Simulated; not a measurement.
The molecule SiH, multiplicity 2 (the spin of the measured ground state).

D_e counts from the fitted minimum to each atom's lowest state at the same level, without counterpoise.

Cores are frozen in the correlated methods.

Run with an electronic-structure code (Gaussian orbitals). Values without a source in brackets are computed.

PBE/def2-TZVPP gives 71.98 kcal/mol for the bond energy D_e.

How do the other levels lie against it? Give each less PBE: r2SCAN/def2-TZVPP, B3LYP/def2-TZVPP, wB97M-V/def2-TZVPP, B2PLYP/def2-TZVPP, CCSD(T)/def2-QZVPP.

r2SCAN/def2-TZVPP 0.20; B3LYP/def2-TZVPP 2.96; wB97M-V/def2-TZVPP 2.68; B2PLYP/def2-TZVPP 1.15; CCSD(T)/def2-QZVPP 1.10 kcal/mol. 5 of 5 lie above PBE; the widest gap is to B3LYP/def2-TZVPP.

The program is an electronic-structure code.
